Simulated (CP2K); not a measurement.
# C4H9Cl (1-chlorobutane): HF/3-21G

Aim: the energy change on altering one bond length of C4H9Cl (1-chlorobutane) at HF/3-21G, from 2 runs. 

The results are computed with CP2K 2026.2.

## (1) Starting point

The species is C4H9Cl (14 atoms), meant as a singlet with charge 0. As SMILES, `CCCCCl`. The coordinates come from a PBE0-D4/def2-TZVP relaxation. This is one conformer, not always the lowest.

Bond lengths: C1–C2 1.518 Å, C2–C3 1.519 Å, C3–C4 1.510 Å, C4–Cl5 1.790 Å, C1–H6 1.094 Å, C1–H7 1.093 Å, C1–H8 1.092 Å, C2–H9 1.094 Å, C2–H10 1.096 Å, C3–H11 1.095 Å, C3–H12 1.098 Å, C4–H13 1.091 Å, C4–H14 1.089 Å. Some angles: C1–C2–C3 112.5°, C2–C3–C4 114.4°, C3–C4–Cl5 112.2°, C1–C2–H9 109.9°, C1–C2–H10 109.8°, C3–C2–H9 109.1°, C3–C2–H10 109.1°, C2–C1–H6 111.4°, C2–C1–H7 111.1°, C2–C1–H8 111.4°.

## (2) The energy at HF/3-21G

The input, molecule.inp:

```
&GLOBAL
  PROJECT molecule
  RUN_TYPE ENERGY
  PRINT_LEVEL MEDIUM
&END GLOBAL
&FORCE_EVAL
  METHOD Quickstep
  &DFT
    BASIS_SET_FILE_NAME ./3_21g.basis
    POTENTIAL_FILE_NAME POTENTIAL
    CHARGE 0
    MULTIPLICITY 1
    # Quickstep
    &QS
      METHOD GAPW
      EPS_DEFAULT 1.0E-10
    &END QS
    # plane-wave cutoff in Ry
    &MGRID
      CUTOFF 280
      REL_CUTOFF 50
      NGRIDS 4
    &END MGRID
    # no periodic images
    &POISSON
      PERIODIC NONE
      POISSON_SOLVER MULTIPOLE
    &END POISSON
    # self-consistent field
    &SCF
      SCF_GUESS ATOMIC
      EPS_SCF 1.0E-07
      MAX_SCF 80
      ADDED_MOS 3
      &DIAGONALIZATION
        ALGORITHM STANDARD
      &END DIAGONALIZATION
      &MIXING
        METHOD DIRECT_P_MIXING
        ALPHA 0.4
      &END MIXING
    &END SCF
    &XC
      &XC_FUNCTIONAL NONE
      &END XC_FUNCTIONAL
      &HF
        FRACTION 1
        &SCREENING
          EPS_SCHWARZ 1.0E-10
          SCREEN_ON_INITIAL_P F
        &END SCREENING
        &INTERACTION_POTENTIAL
          POTENTIAL_TYPE COULOMB
        &END INTERACTION_POTENTIAL
        &MEMORY
          MAX_MEMORY 1050
        &END MEMORY
      &END HF
    &END XC
    &PRINT
      &MOMENTS
        PERIODIC F
        REFERENCE COM
        MAX_MOMENT 1
      &END MOMENTS
      &MO ON
        ENERGIES T
        OCCUPATION_NUMBERS T
        NDIGITS 6
        &EACH
          QS_SCF 0
        &END EACH
        ADD_LAST NUMERIC
      &END MO
      &LOWDIN ON
      &END LOWDIN
      &HIRSHFELD OFF
      &END HIRSHFELD
    &END PRINT
  &END DFT
  &SUBSYS
    &CELL
      ABC [angstrom] 11.7 9.9 10.5
      PERIODIC NONE
    &END CELL
    &COORD
      UNIT bohr
      C     -2.8806985     1.4352470     1.8370028
      C     -1.1699294     0.7719531    -0.3688745
      C      1.0453965    -0.8758881     0.4159287
      C      2.7850784    -1.6091018    -1.7249420
      Cl     4.3902117     1.0610812    -3.0424591
      H     -3.6656907    -0.2621050     2.7176151
      H     -1.8449396     2.4704390     3.2949265
      H     -4.4612654     2.6174597     1.2349360
      H     -0.4503217     2.5002966    -1.2447626
      H     -2.2595455    -0.2101375    -1.8320895
      H      2.1457840     0.0691640     1.8918048
      H      0.3356154    -2.6380577     1.2494869
      H      1.7491305    -2.4823442    -3.2782969
      H      4.2566081    -2.9031862    -1.0958522
    &END COORD
    &TOPOLOGY
      &CENTER_COORDINATES
      &END CENTER_COORDINATES
    &END TOPOLOGY
    &KIND C
      BASIS_SET 3-21G
      POTENTIAL ALL
      LEBEDEV_GRID 194
      RADIAL_GRID 100
    &END KIND
    &KIND Cl
      BASIS_SET 3-21G
      POTENTIAL ALL
      LEBEDEV_GRID 194
      RADIAL_GRID 100
    &END KIND
    &KIND H
      BASIS_SET 3-21G
      POTENTIAL ALL
      LEBEDEV_GRID 194
      RADIAL_GRID 100
    &END KIND
  &END SUBSYS
&END FORCE_EVAL
```

Command:

```bash
$ OMP_NUM_THREADS=1 cp2k.psmp -i molecule.inp -o molecule.out
```

Log:

```text
CP2K| version string:                                       CP2K version 2026.2
[...]
 GLOBAL| Method name                                                        CP2K
[...]
 GLOBAL| Run type                                                         ENERGY
[...]
 DFT| Spin restricted Kohn-Sham (RKS) calculation                            RKS
 DFT| Multiplicity                                                             1
[...]
 DFT| Charge                                                                   0
[...]
 QS| Method:                                                                GAPW
[...]
 QS| Density cutoff [a.u.]:                                                140.0
[...]
 QS| Relative density cutoff [a.u.]:                                        25.0
[...]
                             - Atoms:                                         14
[...]
                             - Spherical basis functions:                     67
[...]
 Number of electrons:                                                         50
[...]
     1 P_Mix/Diag. 0.40E+00    1.8     0.43946966      -614.8889306873 -6.15E+02
[...]
    16 DIIS/Diag.  0.28E-07    0.6     0.00000002      -613.1491348975  1.59E-12
  *** SCF run converged in    16 steps ***
[...]
  Overlap energy of the core charge distribution:               0.00000746604328
  Self energy of the core charge distribution:               -327.98767850273862
  Core Hamiltonian energy:                                   -287.45201243202030
  Hartree energy:                                             107.84195923397647
  Exchange-correlation energy:                                  0.00000000000000
  Hartree-Fock Exchange energy:                               -51.40002142250629
[...]
                     Mulliken Population Analysis
 #  Atom  Element  Kind  Atomic population                           Net charge
       1     C        1          6.576281                             -0.576281
       2     C        1          6.428552                             -0.428552
       3     C        1          6.407028                             -0.407028
       4     C        1          6.597020                             -0.597020
       5     Cl       2         17.026164                             -0.026164
       6     H        3          0.804146                              0.195854
       7     H        3          0.799319                              0.200681
       8     H        3          0.793357                              0.206643
       9     H        3          0.763192                              0.236808
      10     H        3          0.796016                              0.203984
      11     H        3          0.769331                              0.230669
      12     H        3          0.777196                              0.222804
[...]
  Dipole moment [Debye]
    X= -0.1491909E+01 Y= -0.1813026E+01 Z=  0.1206389E+01  Total=      2.6397405
 ENERGY| Total FORCE_EVAL ( QS ) energy [hartree]           -613.149134897542126
[...]
```

Run time: 13 s. Hardware: 1 thread of Intel Xeon Platinum 8259CL at 2.50GHz (Skylake/Cascade Lake), shared host; peak memory 0.62 GiB.

## (3) The distorted shape

The input, molecule.xyz:

```xyz
14

C     -1.399775     1.028971     0.832294
C     -0.494475     0.677971    -0.335006
C      0.677825    -0.194029     0.080294
C      1.598425    -0.582029    -1.052606
Cl     2.447825     0.830971    -1.749806
H     -1.939800    -0.138700     1.438100
H     -0.851675     1.576771     1.603794
H     -2.236175     1.654571     0.513694
H     -0.113675     1.592571    -0.798506
H     -1.071075     0.158271    -1.109306
H      1.260125     0.306071     0.861294
H      0.302225    -1.126529     0.521394
H      1.050225    -1.044129    -1.874606
H      2.377125    -1.266829    -0.719706
```

The input, molecule.inp:

```
&GLOBAL
    PROJECT_NAME molecule
    RUN_TYPE ENERGY
    PRINT_LEVEL MEDIUM
&END GLOBAL

&FORCE_EVAL
    METHOD QUICKSTEP
    &DFT
        BASIS_SET_FILE_NAME ./3_21g.basis
        POTENTIAL_FILE_NAME POTENTIAL
        &QS
            METHOD GAPW
            EPS_DEFAULT 1.0E-10
        &END QS
        &MGRID
            CUTOFF 280
            REL_CUTOFF 50
            NGRIDS 4
        &END MGRID
        &POISSON
            PERIODIC NONE
            POISSON_SOLVER MULTIPOLE
        &END POISSON
        &SCF
            SCF_GUESS ATOMIC
            EPS_SCF 1.0E-06
            MAX_SCF 30
            &OT
                MINIMIZER DIIS
                PRECONDITIONER FULL_ALL
            &END OT
            &OUTER_SCF
                EPS_SCF 1.0E-06
                MAX_SCF 10
            &END OUTER_SCF
        &END SCF
        &XC
            &XC_FUNCTIONAL NONE
            &END XC_FUNCTIONAL
            &HF
                FRACTION 1
                &SCREENING
                    EPS_SCHWARZ 1.0E-10
                &END SCREENING
                &MEMORY
                    MAX_MEMORY 1050
                &END MEMORY
            &END HF
        &END XC
        &PRINT
            &MOMENTS
                PERIODIC F
                REFERENCE COM
                MAX_MOMENT 1
            &END MOMENTS
            &MO_CUBES
                NLUMO 1
                NHOMO -1
                WRITE_CUBE F
            &END MO_CUBES
            &LOWDIN ON
            &END LOWDIN
            &HIRSHFELD OFF
            &END HIRSHFELD
        &END PRINT
    &END DFT
    &SUBSYS
        &CELL
            ABC 11.7 9.9 10.5
            PERIODIC NONE
        &END CELL
        &TOPOLOGY
            COORD_FILE_NAME molecule.xyz
            COORD_FILE_FORMAT XYZ
            &CENTER_COORDINATES
            &END CENTER_COORDINATES
        &END TOPOLOGY
        &KIND C
            BASIS_SET 3-21G
            POTENTIAL ALL
            LEBEDEV_GRID 194
            RADIAL_GRID 100
        &END KIND
        &KIND Cl
            BASIS_SET 3-21G
            POTENTIAL ALL
            LEBEDEV_GRID 194
            RADIAL_GRID 100
        &END KIND
        &KIND H
            BASIS_SET 3-21G
            POTENTIAL ALL
            LEBEDEV_GRID 194
            RADIAL_GRID 100
        &END KIND
    &END SUBSYS
&END FORCE_EVAL
```

Command:

```bash
$ OMP_NUM_THREADS=1 cp2k.psmp molecule.inp > molecule.out
```

Log, cut to the lines that bear on the results:

```text
CP2K| version string:                                       CP2K version 2026.2
[...]
 GLOBAL| Method name                                                        CP2K
[...]
 GLOBAL| Run type                                                         ENERGY
[...]
 DFT| Spin restricted Kohn-Sham (RKS) calculation                            RKS
 DFT| Multiplicity                                                             1
[...]
 DFT| Charge                                                                   0
[...]
 QS| Method:                                                                GAPW
[...]
 QS| Density cutoff [a.u.]:                                                140.0
[...]
 QS| Relative density cutoff [a.u.]:                                        25.0
[...]
                             - Atoms:                                         14
[...]
                             - Spherical basis functions:                     67
[...]
 Number of electrons:                                                         50
[...]
     1 OT DIIS     0.15E+00    1.8     0.33616593      -589.2761778478 -5.89E+02
[...]
     8 OT DIIS     0.15E+00    0.5     0.00000031      -613.1077773648 -6.49E-10
  *** SCF run converged in     8 steps ***
[...]
  Overlap energy of the core charge distribution:               0.00000667142576
  Self energy of the core charge distribution:               -327.98767850273862
  Core Hamiltonian energy:                                   -287.70425540953653
  Hartree energy:                                             108.05898803201919
  Exchange-correlation energy:                                  0.00000000000000
  Hartree-Fock Exchange energy:                               -51.29587381792278
[...]
                     Mulliken Population Analysis
 #  Atom  Element  Kind  Atomic population                           Net charge
       1     C        1          6.485256                             -0.485256
       2     C        1          6.436273                             -0.436273
       3     C        1          6.404135                             -0.404135
       4     C        1          6.598233                             -0.598233
[...]
  Dipole moment [Debye]
    X= -0.1303413E+01 Y= -0.1536778E+01 Z=  0.9997249E+00  Total=      2.2494491
[...]
 HOMO - LUMO gap [eV] :   17.244498
 ENERGY| Total FORCE_EVAL ( QS ) energy [hartree]           -613.107777364764161
[...]
```

Run time: 26 s. Hardware: 1 thread of Intel Xeon Platinum 8259CL at 2.50GHz (Skylake/Cascade Lake), shared host; peak memory 0.63 GiB.

## (4) Outcome

At HF/3-21G:

| quantity | value |
| --- | --- |
| first shape: total energy | -613.14913 Eh |
| first shape: dipole moment | 2.64 D |
| first shape: HOMO energy | -11.59 eV |
| first shape: LUMO energy | 5.74 eV |
| first shape: HOMO–LUMO gap | 17.32 eV |
| distorted shape: total energy | -613.10778 Eh |
| distorted shape: dipole moment | 2.25 D |
| distorted shape: HOMO energy | -11.54 eV |
| distorted shape: LUMO energy | 5.70 eV |
| distorted shape: HOMO–LUMO gap | 17.24 eV |
| energy change with the C1–H6 bond stretched from 1.094 to 1.422 Å | 1.125 eV |

In words: With the C1–H6 bond stretched from 1.094 to 1.422 Å the energy rises by 1.13 eV (109 kJ/mol). The first shape isn't relaxed at this level, so the change isn't measured from a minimum. Mulliken charges (distorted shape) run from -0.60 on C4 to +0.27 on H14; they depend strongly on the basis.
